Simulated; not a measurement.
Input (CCSD(T)/STO-3G):

Input:
```yaml
crystal:
  periodic: [false, false, false]
  atoms:
    - {symbol: C, position_ang: [-0.11297246, -0.82618696, -0.93497238]}
    - {symbol: S, position_ang: [-0.00494597, -0.01071399, 0.86956393]}
    - {symbol: C, position_ang: [-0.02158301, 0.64831402, -0.84621075]}
    - {symbol: H, position_ang: [0.92219812, -1.19358984, -1.06328472]}
    - {symbol: H, position_ang: [0.88672315, 1.20370038, -1.10909744]}
    - {symbol: H, position_ang: [-0.92245285, 1.22855104, -1.05354184]}
basis:
  gaussian:
    orbitals: STO-3G
total_charge: -1
magnetization: {spin_polarized: false}
correlation: {method: ccsd_t, electrons: outside_noble_gas}
```

End of the output:

```
integrals: 0.00 GiB planned
278 factors; integrals over basis functions are off by at most 4.0e-5 eV
mean field: 0.05 GiB planned
mean field evaluation 1: about -12772.0178 eV, gradient 2.3e1 eV
mean field evaluation 2: about -12772.1396 eV, gradient 2.3e1 eV
mean field evaluation 4: about -12774.3137 eV, gradient 1.7e0 eV
mean field evaluation 8: about -12774.3358 eV, gradient 4.6e-2 eV
mean field evaluation 16: about -12774.2147 eV, gradient 4.3e-1 eV
mean field -12774.33580485 eV, -469.4481820724 hartree, gradient 1.9e-6 eV, S^2 0.000000; 0 other end points of the search recorded, 0 dependent functions left out
7 core orbitals not correlated
reference -12774.33580485 eV, -469.4481820724 hartree; 9, 9 occupied and 6, 6 virtual orbitals, 278 factors
second order -3.29367663 eV of doubles, -0.00000000 eV of singles
coupled cluster: 0.04 GiB planned
cycle   1  -3.89149378 eV  change   -6.0e-1 eV  update   7.2e-2
cycle   2  -4.18394126 eV  change   -2.9e-1 eV  update   2.7e-2
cycle   3  -4.22762546 eV  change   -4.4e-2 eV  update   8.4e-3
cycle   4  -4.22862014 eV  change   -9.9e-4 eV  update   2.9e-3
cycle   5  -4.22770867 eV  change    9.1e-4 eV  update   7.5e-4
cycle   6  -4.22742511 eV  change    2.8e-4 eV  update   2.6e-4
cycle   7  -4.22739629 eV  change    2.9e-5 eV  update   1.1e-4
cycle   8  -4.22745935 eV  change   -6.3e-5 eV  update   3.5e-5
cycle   9  -4.22744925 eV  change    1.0e-5 eV  update   1.4e-5
perturbative correction -0.07245434 eV, -0.0026626477 hartree
Total energy: -12778.63570843 eV, -469.6062006145 hartree
```

It need not be the lowest isomer of its formula. Whether it binds its extra electron was not tested at this geometry.
